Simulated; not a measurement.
# Nudged elastic band run: C$_{3}$H$_{9}$NO

The input (input.yaml):

```yaml
crystal:
  periodic: [false, false, false]
  atoms:
    - { symbol: C, position_ang: [-1.735277, 0.335615, 0.618674] }
    - { symbol: C, position_ang: [-0.393504, 0.579291, -0.121032] }
    - { symbol: O, position_ang: [0.452852, 1.487561, 0.59168] }
    - { symbol: C, position_ang: [0.402398, -0.779032, -0.296147] }
    - { symbol: "N", position_ang: [1.838191, -0.345716, -0.378319] }
    - { symbol: H, position_ang: [-2.370373, -0.363353, 0.050565] }
    - { symbol: H, position_ang: [-2.276688, 1.287684, 0.733277] }
    - { symbol: H, position_ang: [-1.549943, -0.083511, 1.620204] }
    - { symbol: H, position_ang: [-0.650705, 0.939424, -1.159764] }
    - { symbol: H, position_ang: [1.365781, 0.996241, 0.34659] }
    - { symbol: H, position_ang: [0.287221, -1.392719, 0.616535] }
    - { symbol: H, position_ang: [0.058345, -1.363448, -1.173569] }
    - { symbol: H, position_ang: [2.464784, -1.118617, -0.025793] }
    - { symbol: H, position_ang: [2.093819, -0.20852, -1.394002] }
magnetization:
  spin_polarized: true
basis:
  gaussian: { orbitals: STO-3G }
hamiltonian:
  xc: lda
neb:
  order_check: false
  images: 7
  f_tol: 0.05
  max_iterations: 60
  final_atoms:
    - { symbol: C, position_ang: [-1.85287285, 0.35053515, 0.56167437] }
    - { symbol: C, position_ang: [-0.42862793, 0.42243948, -0.0402306] }
    - { symbol: O, position_ang: [0.23923521, 1.5203724, 0.73645538] }
    - { symbol: C, position_ang: [0.21910241, -0.938345, -0.02154355] }
    - { symbol: "N", position_ang: [1.51482571, -0.82306836, -0.74062941] }
    - { symbol: H, position_ang: [-2.50965499, -0.25915822, -0.07752181] }
    - { symbol: H, position_ang: [-2.27881091, 1.36297621, 0.65470911] }
    - { symbol: H, position_ang: [-1.81467542, -0.1064207, 1.56275487] }
    - { symbol: H, position_ang: [-0.51884558, 0.7618609, -1.11043853] }
    - { symbol: H, position_ang: [1.23114198, 1.34453626, 0.48968248] }
    - { symbol: H, position_ang: [0.4763932, -1.25719529, 1.00686956] }
    - { symbol: H, position_ang: [2.38839475, -0.12122624, -0.44362513] }
    - { symbol: H, position_ang: [1.99770051, -1.76794023, -0.80577949] }
    - { symbol: H, position_ang: [1.32359491, -0.51846634, -1.74347825] }
  initial_path:
    images:
      - { positions_ang: [[-1.735277, 0.335615, 0.618674], [-0.393504, 0.579291, -0.121032], [0.452852, 1.487561, 0.59168], [0.402398, -0.779032, -0.296147], [1.838191, -0.345716, -0.378319], [-2.370373, -0.363353, 0.050565], [-2.276688, 1.287684, 0.733277], [-1.549943, -0.083511, 1.620204], [-0.650705, 0.939424, -1.159764], [1.365781, 0.996241, 0.34659], [0.287221, -1.392719, 0.616535], [0.058345, -1.363448, -1.173569], [2.464784, -1.118617, -0.025793], [2.093819, -0.20852, -1.394002]] }
      - { positions_ang: [[-1.73301275, 0.30561481, 0.60184147], [-0.39691374, 0.53362285, -0.11604829], [0.41142406, 1.4709213, 0.58787057], [0.41988649, -0.80968848, -0.23245681], [1.81962872, -0.43369111, -0.42144123], [-2.37052503, -0.39565242, 0.04494587], [-2.28002602, 1.2688114, 0.67280368], [-1.57568567, -0.05917273, 1.61166431], [-0.61478505, 0.89018609, -1.14581833], [1.34073125, 1.05141512, 0.36938034], [0.33251031, -1.35572085, 0.71939121], [0.23109424, -1.00244942, -1.09982945], [2.40763298, -1.22331707, -0.13950869], [1.99494122, -0.26997947, -1.42389564]] }
      - { positions_ang: [[-1.7307485, 0.27561463, 0.58500894], [-0.40032347, 0.4879547, -0.11106458], [0.36999612, 1.45428159, 0.58406113], [0.43737497, -0.84034497, -0.16876663], [1.80106644, -0.52166622, -0.46456345], [-2.37067707, -0.42795184, 0.03932673], [-2.28336404, 1.2499388, 0.61233037], [-1.60142834, -0.03483447, 1.60312463], [-0.57886511, 0.84094817, -1.13187265], [1.31568149, 1.10658924, 0.39217068], [0.37779963, -1.31872271, 0.82224742], [0.40384348, -0.64145085, -1.02608991], [2.35048196, -1.32801715, -0.25322439], [1.89606344, -0.33143894, -1.45378928]] }
      - { positions_ang: [[-1.72848425, 0.24561444, 0.56817641], [-0.40373321, 0.44228655, -0.10608087], [0.32856818, 1.43764189, 0.5802517], [0.45486346, -0.87100145, -0.10507644], [1.78250415, -0.60964133, -0.50768568], [-2.3708291, -0.46025127, 0.0337076], [-2.28670206, 1.2310662, 0.55185705], [-1.62717101, -0.0104962, 1.59458494], [-0.54294516, 0.79171026, -1.11792698], [1.29063174, 1.16176336, 0.41496102], [0.42308894, -1.28172456, 0.92510362], [0.57659272, -0.28045227, -0.95235036], [2.29333094, -1.43271722, -0.36694008], [1.79718566, -0.39289841, -1.48368292]] }
      - { positions_ang: [[-1.72622, 0.21561426, 0.55134388], [-0.40714294, 0.3966184, -0.10109717], [0.28714024, 1.42100218, 0.57644226], [0.47235195, -0.90165793, -0.04138625], [1.76394187, -0.69761644, -0.55080791], [-2.37098114, -0.49255069, 0.02808846], [-2.29004008, 1.2121936, 0.49138374], [-1.65291368, 0.01384207, 1.58604526], [-0.50702522, 0.74247235, -1.10398131], [1.26558198, 1.21693748, 0.43775136], [0.46837826, -1.24472642, 1.02795983], [0.74934196, 0.0805463, -0.87861082], [2.23617991, -1.53741729, -0.48065577], [1.69830788, -0.45435787, -1.51357656]] }
      - { positions_ang: [[-1.75788322, 0.24934448, 0.5539265], [-0.41251419, 0.40307367, -0.08588053], [0.27516398, 1.44584474, 0.61644554], [0.40903956, -0.9108297, -0.03642558], [1.70166283, -0.72897942, -0.59826328], [-2.4056496, -0.43420257, 0.00168589], [-2.28723279, 1.24988925, 0.53221508], [-1.69335411, -0.01622362, 1.58022266], [-0.50998031, 0.74731949, -1.10559561], [1.25697198, 1.24883717, 0.45073414], [0.47038199, -1.24784364, 1.02268726], [1.15910516, 0.03010317, -0.7698644], [2.17656006, -1.59504803, -0.5619367], [1.60462964, -0.47038499, -1.57105198]] }
      - { positions_ang: [[-1.78954643, 0.2830747, 0.55650913], [-0.41788544, 0.40952894, -0.07066389], [0.26318772, 1.47068729, 0.65644882], [0.34572718, -0.92000147, -0.0314649], [1.63938379, -0.7603424, -0.64571866], [-2.44031806, -0.37585445, -0.02471668], [-2.28442549, 1.28758491, 0.57304642], [-1.73379455, -0.04628932, 1.57440006], [-0.5129354, 0.75216662, -1.10720992], [1.24836198, 1.28073687, 0.46371692], [0.47238573, -1.25096085, 1.0174147], [1.56886836, -0.02033997, -0.66111797], [2.11694021, -1.65267876, -0.64321763], [1.51095139, -0.48641211, -1.62852741]] }
      - { positions_ang: [[-1.82120964, 0.31680492, 0.55909175], [-0.42325668, 0.41598421, -0.05544724], [0.25121146, 1.49552984, 0.6964521], [0.2824148, -0.92917323, -0.02650422], [1.57710475, -0.79170538, -0.69317403], [-2.47498653, -0.31750634, -0.05111925], [-2.2816182, 1.32528056, 0.61387777], [-1.77423498, -0.07635501, 1.56857746], [-0.51589049, 0.75701376, -1.10882423], [1.23975198, 1.31263656, 0.4766997], [0.47438946, -1.25407807, 1.01214213], [1.97863155, -0.07078311, -0.55237155], [2.05732036, -1.7103095, -0.72449856], [1.41727315, -0.50243923, -1.68600283]] }
      - { positions_ang: [[-1.85287285, 0.35053515, 0.56167437], [-0.42862793, 0.42243948, -0.0402306], [0.23923521, 1.5203724, 0.73645538], [0.21910241, -0.938345, -0.02154355], [1.51482571, -0.82306836, -0.74062941], [-2.50965499, -0.25915822, -0.07752181], [-2.27881091, 1.36297621, 0.65470911], [-1.81467542, -0.1064207, 1.56275487], [-0.51884558, 0.7618609, -1.11043853], [1.23114198, 1.34453626, 0.48968248], [0.4763932, -1.25719529, 1.00686956], [2.38839475, -0.12122624, -0.44362513], [1.99770051, -1.76794023, -0.80577949], [1.32359491, -0.51846634, -1.74347825]] }
```

Launched with:

```bash
$ dft run input.yaml --threads 1 --pin off --max-ram 2048MiB --backend cpu --events-out ev --progress --plain --runs-dir out
```

Output, in part (warnings, iteration lines):

```
NEB end point (image 0): max|allowed force component| = 1.573e-2 eV/Å (the criterion of neb.relax_end_points is 1.000e-2)
NEB end point (image 8): max|allowed force component| = 1.568e-2 eV/Å (the criterion of neb.relax_end_points is 1.000e-2)
NEB iter   1: max|band force component| = 3.958e1 eV/Å  barrier→ = 12.5917 eV  barrier← = 8.3523 eV  Δτ_max = 0.1977 Å  (375 SCF iters)
NEB iter   2: max|band force component| = 4.228e0 eV/Å  barrier→ = 9.3426 eV  barrier← = 5.1033 eV  Δτ_max = 0.1978 Å  (207 SCF iters)
NEB iter   3: max|band force component| = 3.373e0 eV/Å  barrier→ = 8.6110 eV  barrier← = 4.3716 eV  Δτ_max = 0.1988 Å  (200 SCF iters)
NEB iter   4: max|band force component| = 1.509e0 eV/Å  barrier→ = 8.0255 eV  barrier← = 3.7862 eV  Δτ_max = 0.1937 Å  (192 SCF iters)
NEB iter   5: max|band force component| = 3.249e0 eV/Å  barrier→ = 7.4879 eV  barrier← = 3.2486 eV  Δτ_max = 0.1033 Å  (198 SCF iters)
NEB iter   6: max|band force component| = 4.072e0 eV/Å  barrier→ = 7.4851 eV  barrier← = 3.2457 eV  Δτ_max = 0.1030 Å  (192 SCF iters)
NEB iter   7: max|band force component| = 3.519e0 eV/Å  barrier→ = 7.2883 eV  barrier← = 3.0490 eV  Δτ_max = 0.1031 Å  (203 SCF iters)
NEB iter   8: max|band force component| = 2.980e0 eV/Å  barrier→ = 7.1986 eV  barrier← = 2.9592 eV  Δτ_max = 0.1041 Å  (197 SCF iters)
NEB iter   9: max|band force component| = 2.457e0 eV/Å  barrier→ = 7.0017 eV  barrier← = 2.7623 eV  Δτ_max = 0.2000 Å  (206 SCF iters)
NEB iter  10: max|band force component| = 4.006e0 eV/Å  barrier→ = 6.9102 eV  barrier← = 2.6709 eV  Δτ_max = 0.2000 Å  (293 SCF iters)
NEB iter  11: max|band force component| = 3.688e0 eV/Å  barrier→ = 6.4464 eV  barrier← = 2.2070 eV  Δτ_max = 0.2000 Å  (206 SCF iters)
NEB iter  12: max|band force component| = 2.736e0 eV/Å  barrier→ = 6.2900 eV  barrier← = 2.0506 eV  Δτ_max = 0.2000 Å  (197 SCF iters)
NEB iter  13: max|band force component| = 1.877e0 eV/Å  barrier→ = 6.5352 eV  barrier← = 2.2958 eV  Δτ_max = 0.2000 Å  (191 SCF iters)
NEB iter  14: max|band force component| = 9.582e-1 eV/Å  barrier→ = 6.9580 eV  barrier← = 2.7187 eV  Δτ_max = 0.2000 Å  (192 SCF iters)
NEB iter  15: max|band force component| = 1.084e0 eV/Å  barrier→ = 7.4107 eV  barrier← = 3.1714 eV  Δτ_max = 0.2000 Å  (183 SCF iters)
NEB iter  16: max|band force component| = 1.265e0 eV/Å  barrier→ = 7.9702 eV  barrier← = 3.7309 eV  Δτ_max = 0.2000 Å  (191 SCF iters)
NEB iter  17: max|band force component| = 4.624e0 eV/Å  barrier→ = 8.6555 eV  barrier← = 4.4162 eV  Δτ_max = 0.1006 Å  (189 SCF iters)
NEB iter  18: max|band force component| = 5.307e0 eV/Å  barrier→ = 7.6066 eV  barrier← = 3.3672 eV  Δτ_max = 0.2000 Å  (180 SCF iters)
NEB iter  19: max|band force component| = 4.927e0 eV/Å  barrier→ = 6.3904 eV  barrier← = 2.1511 eV  Δτ_max = 0.2000 Å  (191 SCF iters)
NEB iter  20: max|band force component| = 5.508e0 eV/Å  barrier→ = 5.3966 eV  barrier← = 1.1573 eV  Δτ_max = 0.1993 Å  (196 SCF iters)
NEB iter  21: max|band force component| = 3.277e0 eV/Å  barrier→ = 4.3784 eV  barrier← = 0.1391 eV  Δτ_max = 0.1991 Å  (187 SCF iters)
NEB iter  22: max|band force component| = 2.773e0 eV/Å  barrier→ = 4.2701 eV  barrier← = 0.0308 eV  Δτ_max = 0.2000 Å  (177 SCF iters)
NEB iter  23: max|band force component| = 2.054e0 eV/Å  barrier→ = 4.2394 eV  barrier← = 0.0000 eV  Δτ_max = 0.1996 Å  (171 SCF iters)
NEB iter  24: max|band force component| = 1.793e0 eV/Å  barrier→ = 4.2394 eV  barrier← = 0.0000 eV  Δτ_max = 0.2000 Å  (178 SCF iters)
NEB iter  25: max|band force component| = 5.277e0 eV/Å  barrier→ = 4.2394 eV  barrier← = 0.0000 eV  Δτ_max = 0.1002 Å  (182 SCF iters)
NEB iter  26: max|band force component| = 1.151e0 eV/Å  barrier→ = 4.2394 eV  barrier← = 0.0000 eV  Δτ_max = 0.2000 Å  (170 SCF iters)
NEB iter  27: max|band force component| = 1.841e0 eV/Å  barrier→ = 4.2394 eV  barrier← = 0.0000 eV  Δτ_max = 0.1001 Å  (172 SCF iters)
NEB iter  28: max|band force component| = 9.125e-1 eV/Å  barrier→ = 4.2394 eV  barrier← = 0.0000 eV  Δτ_max = 0.2000 Å  (174 SCF iters)
NEB iter  29: max|band force component| = 6.976e-1 eV/Å  barrier→ = 4.2394 eV  barrier← = 0.0000 eV  Δτ_max = 0.2000 Å  (175 SCF iters)
NEB iter  30: max|band force component| = 1.703e0 eV/Å  barrier→ = 4.2394 eV  barrier← = 0.0000 eV  Δτ_max = 0.1007 Å  (179 SCF iters)
NEB iter  31: max|band force component| = 5.582e-1 eV/Å  barrier→ = 4.2394 eV  barrier← = 0.0000 eV  Δτ_max = 0.2000 Å  (171 SCF iters)
NEB iter  32: max|band force component| = 2.815e-1 eV/Å  barrier→ = 2.5389 eV  barrier← = -1.7004 eV  CI = image 7  Δτ_max = 0.1995 Å  (176 SCF iters)
NEB iter  33: max|band force component| = 4.207e-1 eV/Å  barrier→ = 2.5748 eV  barrier← = -1.6645 eV  CI = image 7  Δτ_max = 0.1008 Å  (169 SCF iters)
NEB iter  34: max|band force component| = 8.359e-1 eV/Å  barrier→ = 2.6184 eV  barrier← = -1.6209 eV  CI = image 7  Δτ_max = 0.0502 Å  (172 SCF iters)
NEB iter  35: max|band force component| = 7.123e-1 eV/Å  barrier→ = 2.6593 eV  barrier← = -1.5801 eV  CI = image 7  Δτ_max = 0.0502 Å  (178 SCF iters)
NEB iter  36: max|band force component| = 5.654e-1 eV/Å  barrier→ = 2.6918 eV  barrier← = -1.5476 eV  CI = image 7  Δτ_max = 0.0501 Å  (177 SCF iters)
NEB iter  37: max|band force component| = 8.178e-1 eV/Å  barrier→ = 2.7876 eV  barrier← = -1.4518 eV  CI = image 7  Δτ_max = 0.1006 Å  (170 SCF iters)
NEB iter  38: max|band force component| = 1.666e0 eV/Å  barrier→ = 3.0290 eV  barrier← = -1.2103 eV  CI = image 7  Δτ_max = 0.2000 Å  (169 SCF iters)
NEB iter  39: max|band force component| = 1.278e0 eV/Å  barrier→ = 2.8583 eV  barrier← = -1.3810 eV  CI = image 7  Δτ_max = 0.1863 Å  (174 SCF iters)
NEB iter  40: max|band force component| = 7.024e-1 eV/Å  barrier→ = 2.7363 eV  barrier← = -1.5030 eV  CI = image 7  Δτ_max = 0.0767 Å  (175 SCF iters)
NEB iter  41: max|band force component| = 1.125e0 eV/Å  barrier→ = 2.7113 eV  barrier← = -1.5280 eV  CI = image 7  Δτ_max = 0.0985 Å  (172 SCF iters)
NEB iter  42: max|band force component| = 1.067e0 eV/Å  barrier→ = 2.6816 eV  barrier← = -1.5578 eV  CI = image 7  Δτ_max = 0.0496 Å  (172 SCF iters)
NEB iter  43: max|band force component| = 9.627e-1 eV/Å  barrier→ = 2.7104 eV  barrier← = -1.5289 eV  CI = image 7  Δτ_max = 0.0991 Å  (168 SCF iters)
NEB iter  44: max|band force component| = 1.018e0 eV/Å  barrier→ = 2.8674 eV  barrier← = -1.3720 eV  CI = image 7  Δτ_max = 0.1963 Å  (173 SCF iters)
NEB iter  45: max|band force component| = 2.426e0 eV/Å  barrier→ = 3.5400 eV  barrier← = -0.6993 eV  CI = image 7  Δτ_max = 0.0993 Å  (179 SCF iters)
NEB iter  46: max|band force component| = 1.703e0 eV/Å  barrier→ = 3.1532 eV  barrier← = -1.0861 eV  CI = image 7  Δτ_max = 0.1988 Å  (173 SCF iters)
NEB iter  47: max|band force component| = 1.315e0 eV/Å  barrier→ = 2.9889 eV  barrier← = -1.2505 eV  CI = image 7  Δτ_max = 0.1978 Å  (171 SCF iters)
NEB iter  48: max|band force component| = 1.725e0 eV/Å  barrier→ = 3.7117 eV  barrier← = -0.5276 eV  CI = image 7  Δτ_max = 0.1000 Å  (171 SCF iters)
NEB iter  49: max|band force component| = 1.677e0 eV/Å  barrier→ = 3.5815 eV  barrier← = -0.6578 eV  CI = image 7  Δτ_max = 0.1994 Å  (171 SCF iters)
NEB iter  50: max|band force component| = 1.981e0 eV/Å  barrier→ = 3.7265 eV  barrier← = -0.5128 eV  CI = image 7  Δτ_max = 0.1992 Å  (175 SCF iters)
NEB iter  51: max|band force component| = 3.330e0 eV/Å  barrier→ = 4.6206 eV  barrier← = 0.3813 eV  CI = image 7  Δτ_max = 0.1985 Å  (177 SCF iters)
NEB iter  52: max|band force component| = 3.122e0 eV/Å  barrier→ = 3.7846 eV  barrier← = -0.4547 eV  CI = image 7  Δτ_max = 0.1961 Å  (174 SCF iters)
NEB iter  53: max|band force component| = 2.700e0 eV/Å  barrier→ = 3.8775 eV  barrier← = -0.3618 eV  CI = image 7  Δτ_max = 0.1990 Å  (172 SCF iters)
NEB iter  54: max|band force component| = 2.157e0 eV/Å  barrier→ = 4.2198 eV  barrier← = -0.0195 eV  CI = image 7  Δτ_max = 0.2000 Å  (172 SCF iters)
NEB iter  55: max|band force component| = 1.580e0 eV/Å  barrier→ = 4.4870 eV  barrier← = 0.2476 eV  CI = image 7  Δτ_max = 0.1980 Å  (179 SCF iters)
NEB iter  56: max|band force component| = 1.334e0 eV/Å  barrier→ = 4.3065 eV  barrier← = 0.0671 eV  CI = image 7  Δτ_max = 0.2000 Å  (165 SCF iters)
NEB iter  57: max|band force component| = 1.152e0 eV/Å  barrier→ = 4.5117 eV  barrier← = 0.2723 eV  CI = image 7  Δτ_max = 0.1873 Å  (173 SCF iters)
NEB iter  58: max|band force component| = 1.771e0 eV/Å  barrier→ = 4.3206 eV  barrier← = 0.0812 eV  CI = image 7  Δτ_max = 0.2000 Å  (169 SCF iters)
NEB iter  59: max|band force component| = 1.596e0 eV/Å  barrier→ = 4.4818 eV  barrier← = 0.2424 eV  CI = image 7  Δτ_max = 0.1991 Å  (172 SCF iters)
NEB iter  60: max|band force component| = 1.006e0 eV/Å  barrier→ = 4.3938 eV  barrier← = 0.1544 eV  CI = image 7  Δτ_max = 0.1996 Å  (173 SCF iters)
Error: NEB band did not converge after 60 iterations: max|band force component| = 1.01e0 eV/Å (threshold 5.0e-2); raise `neb.max_iterations` in a new run, which can start from the last band evaluated (`neb.initial_path`, with `crystal.atoms` and `neb.final_atoms` set to its first and last images), …
```

It did not converge within its limit. The band didn't meet its force threshold, so its energies are provisional: the largest band force was still 1.01 eV/Å, and over the last iterations the top moved between 4.32 and 4.48 eV. Neighbouring images lie up to 4.0 Å apart, so the band is torn or far too coarse. The orbitals stay closed-shell, which can raise the energy where a bond breaks towards radicals; this wasn't checked here. Limits of this set-up: minimal basis.

Final band (atoms are numbered from 1 in the order of the input):

```
image  path coordinate (Å)  energy (eV)  C4–H12 (Å)  N5–H12 (Å)
    0                 0.00         0.00        1.11        2.20
    1                 4.03         0.20        1.10        2.10
    2                 8.07         0.68        1.11        2.16
    3                12.10         0.58        1.11        2.13
    4                16.14         0.63        1.10        2.10
    5                20.17         0.56        1.12        2.21
    6                24.21         0.23        1.11        2.21
    7                28.24         4.39        2.34        1.09
    8                30.12         4.24        2.36        1.16
```

The run took 24 min on 1 thread of Arm Neoverse N1, with other jobs on the host, peak memory 0.11 GiB.
